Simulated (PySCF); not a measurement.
# One shape, several levels: doublet [C2H5NO2]+

Wanted: a comparison of 6 runs (U-revPBE/cc-pVDZ, UB3LYP/cc-pVDZ, UBLYP/cc-pVDZ, UM06-2X/cc-pVDZ, UPBE/cc-pVDZ, USVWN5/cc-pVDZ) of doublet [C2H5NO2]+. 

The calculation is run with PySCF 2.14.0.

2 further runs of the same task are left out: 2 set aside as unsound or not needed.

## Step 1: The system as given

[C2H5NO2]+: 10 atoms, total charge +1, spin state doublet. SMILES of the parent species: `N/C(O)=C\O`. The shape is that of a PBE0-D4/def2-TZVP optimisation. This is one conformer, not always the lowest. That shape belongs to the parent species and isn't relaxed for this state.

Bond lengths: N1–C2 1.405 Å, C2–O3 1.373 Å, C2–C4 1.332 Å, C4–O5 1.357 Å, N1–H6 1.014 Å, N1–H7 1.014 Å, O3–H8 0.962 Å, C4–H9 1.083 Å, O5–H10 0.970 Å. Some angles: N1–C2–O3 115.0°, N1–C2–C4 119.5°, O3–C2–C4 125.5°, C2–C4–O5 123.1°, C2–N1–H6 111.4°, C2–N1–H7 111.4°, C2–O3–H8 109.4°, C2–C4–H9 123.4°, O5–C4–H9 113.5°, C4–O5–H10 105.2°.

## Step 2: A single-point energy at U-revPBE/cc-pVDZ (run 1)

File run.py:

```python
from pyscf import gto, dft

system = gto.M(
    atom='''
N        0.626700       1.158600       0.097800
C        0.030700      -0.020300      -0.380800
O        0.058900      -0.172600      -1.744700
C       -0.503100      -0.882600       0.482800
O       -0.503500      -0.683100       1.824900
H        0.167300       1.983300      -0.272900
H        1.606000       1.210300      -0.160600
H       -0.366300      -1.002700      -1.981800
H       -0.978200      -1.809000       0.183000
H       -0.055400       0.166900       1.955000
''',
    spin=1,
    max_memory=1860,
    basis='cc-pvdz',
    charge=1,
    verbose=4,
)

mf = dft.UKS(system, xc='revpbe')
mf.grids.level = 5
mf.conv_tol = 1e-10
mf.kernel()
if not mf.converged:
    mf = mf.newton().run(mf.mo_coeff, mf.mo_occ)

e_final = mf.e_tot
print('Final energy', e_final)
```

Started as:

```console
$ OMP_NUM_THREADS=1 python run.py
```

Output:

```text
PySCF version 2.14.0

[... 114 lines left out ...]
converged SCF energy = -284.042070920025  <S^2> = 0.75125138  2S+1 = 2.001251
Final energy -284.0420709200254
```

Wall time 52 s (1 thread of Arm Neoverse V1, shared host); peak memory 0.5 GiB.

## Step 3: The energy at UB3LYP/cc-pVDZ (run 2)

File run.py:

```python
from pyscf import gto, dft

mol = gto.Mole()
mol.atom = '''
N      1.184291     2.189437     0.184815
C      0.058015    -0.038361    -0.719608
O      0.111305    -0.326167    -3.297005
C     -0.950721    -1.667872     0.912360
O     -0.951477    -1.290872     3.448561
H      0.316151     3.747894    -0.515706
H      3.034900     2.287136    -0.303490
H     -0.692207    -1.894828    -3.745059
H     -1.848530    -3.418515     0.345820
H     -0.104691     0.315395     3.694415
'''
mol.spin = 1
mol.verbose = 4
mol.unit = 'bohr'
mol.max_memory = 1860
mol.charge = 1
mol.basis = 'cc-pvdz'
mol.build()

mf = dft.UKS(mol)
mf.xc = 'b3lyp'
mf.conv_tol = 1e-10
mf.grids.level = 5
mf.kernel()
if not mf.converged:
    mf = mf.newton().run(mf.mo_coeff, mf.mo_occ)

etot = mf.e_tot
print('E(%s) = %.9f' % ('B3LYP', etot))
```

Started as:

```console
$ OMP_NUM_THREADS=1 python run.py
```

Output:

```text
PySCF version 2.14.0

[... 116 lines left out ...]
converged SCF energy = -284.114582407098  <S^2> = 0.75329017  2S+1 = 2.0032875
E(B3LYP) = -284.114582407
```

It took 59 s on 1 thread of Arm Neoverse V1, shared host; peak memory 0.51 GiB.

Run 3 isn't shown in full; the table further down has it.

## Step 4: The energy at UM06-2X/cc-pVDZ (run 4)

File calc.py:

```python
from pyscf import gto, dft

mol = gto.M(
    atom='''
N      0.626700     1.158600     0.097800
C      0.030700    -0.020300    -0.380800
O      0.058900    -0.172600    -1.744700
C     -0.503100    -0.882600     0.482800
O     -0.503500    -0.683100     1.824900
H      0.167300     1.983300    -0.272900
H      1.606000     1.210300    -0.160600
H     -0.366300    -1.002700    -1.981800
H     -0.978200    -1.809000     0.183000
H     -0.055400     0.166900     1.955000
''',
    charge=1,
    spin=1,
    verbose=3,
    max_memory=1860,
    basis='cc-pvdz',
)

myscf = dft.UKS(mol)
myscf.xc = 'm06-2x'
myscf.grids.level = 5
myscf.conv_tol = 1e-10
myscf.kernel()
if not myscf.converged:
    myscf = myscf.newton().run(myscf.mo_coeff, myscf.mo_occ)

etot = myscf.e_tot
print('Final energy', etot)
```

Started as:

```console
$ OMP_NUM_THREADS=1 python calc.py
```

Output:

```text
WARN: HOMO -0.225450790807053 >= LUMO -0.225450790807054

converged SCF energy = -284.000732013468  <S^2> = 0.75767543  2S+1 = 2.0076608
Final energy -284.00073201346834
```

It took 2.3 min on 1 thread of Arm Neoverse V1, shared host; peak memory 0.55 GiB.

Run 5 isn't shown in full; the table further down has it.

## Step 5: A single-point energy at USVWN5/cc-pVDZ (run 6)

File run.py:

```python
from pyscf import gto, dft

mol = gto.Mole()
mol.atom = [
    ('N', (0.626700, 1.158600, 0.097800)),
    ('C', (0.030700, -0.020300, -0.380800)),
    ('O', (0.058900, -0.172600, -1.744700)),
    ('C', (-0.503100, -0.882600, 0.482800)),
    ('O', (-0.503500, -0.683100, 1.824900)),
    ('H', (0.167300, 1.983300, -0.272900)),
    ('H', (1.606000, 1.210300, -0.160600)),
    ('H', (-0.366300, -1.002700, -1.981800)),
    ('H', (-0.978200, -1.809000, 0.183000)),
    ('H', (-0.055400, 0.166900, 1.955000)),
]
mol.max_memory = 1860
mol.charge = 1
mol.spin = 1
mol.verbose = 3
mol.basis = 'cc-pvdz'
mol.build()

mf = dft.UKS(mol)
mf.xc = 'svwn'
mf.conv_tol = 1e-10
mf.grids.level = 5
mf.kernel()
if not mf.converged:
    mf = mf.newton().run(mf.mo_coeff, mf.mo_occ)

energy = mf.e_tot
print('E(%s) = %.9f' % ('SVWN5', energy))
```

Started as:

```console
$ OMP_NUM_THREADS=1 python run.py
```

Output:

```text
converged SCF energy = -281.880257582017  <S^2> = 0.75075865  2S+1 = 2.0007585
E(SVWN5) = -281.880257582
```

Wall time 34 s (1 thread of Arm Neoverse V1, shared host); peak memory 0.32 GiB.

## Step 6: The series

```tsv
run	level	energy (Eh)	HOMO energy (eV)	LUMO energy (eV)	⟨S²⟩	wall time
1	U-revPBE/cc-pVDZ	-284.042071	-12.09	-11.10	0.751	52 s
2	UB3LYP/cc-pVDZ	-284.114582	-13.34	-10.51	0.753	59 s
3	UBLYP/cc-pVDZ	-284.043620	-11.97	-11.05	0.751	52 s
4	UM06-2X/cc-pVDZ	-284.000732	-14.88	-9.38	0.758	2.3 min
5	UPBE/cc-pVDZ	-283.802934	-12.13	-11.18	0.751	53 s
6	USVWN5/cc-pVDZ	-281.880258	-12.20	-11.47	0.751	34 s
```

## Step 7: What came out

| quantity | value |
| --- | --- |
| run 6: total energy | -281.88026 Eh |
| run 6: HOMO energy (highest over α and β) | -12.20 eV |
| run 6: LUMO energy (lowest over α and β) | -11.47 eV |
| run 6: ⟨S²⟩ | 0.751 |

In words: Totals of different functionals can't be ranked against each other. All runs together took 6.5 min, the longest 2.3 min.
